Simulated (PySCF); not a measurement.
Unrelated species, one level of theory. Computed with TDDFT CAM-B3LYP/def2-SVPD, vertical, gas phase, core orbitals frozen in the response (PySCF). Geometries: PBE0-D3(BJ)/def2-SVP; one conformer of each isolated species. Triplets are in the Tamm–Dancoff approximation. Relativistic effects are left out although some hold elements past zinc.

**Question.** Rank by computed S1–T1 gap, highest first.
A. `C[AsH]C(C)(C)C`
B. `C=C=O`
C. `[H]B([H])CC`
D. `PC/P=P\C1=CCCC1`

**Answer.** D (1.32 eV), A (0.92 eV), C (0.64 eV), B (0.34 eV).

```tsv
SMILES	S1−T1 (eV)	S1 (eV)	T1 (eV)	S1 mainly	T1 mainly	f(S1)
PC/P=P\C1=CCCC1	1.32	3.30	1.99	H-1→L (57%)	H→L (74%)	0.009
C[AsH]C(C)(C)C	0.92	6.11	5.19	H→L (82%)	H→L+2 (55%)	0.042
[H]B([H])CC	0.64	5.74	5.09	H-1→L (76%)	H-1→L (76%)	0.001
C=C=O	0.34	3.84	3.49	H→L (99%)	H→L (99%)	0.000
```

H and L stand for HOMO and LUMO. For `PC/P=P\C1=CCCC1` and `C[AsH]C(C)(C)C` the leading configurations of S1 and T1 differ. Singlets come from full response and triplets from the Tamm–Dancoff approximation.

Run times: 4 timed runs behind this (TDDFT CAM-B3LYP/def2-SVPD; inputs of 5 to 20 atoms) took 5.4 s to 18 min of wall time each, on one thread (processor not recorded).
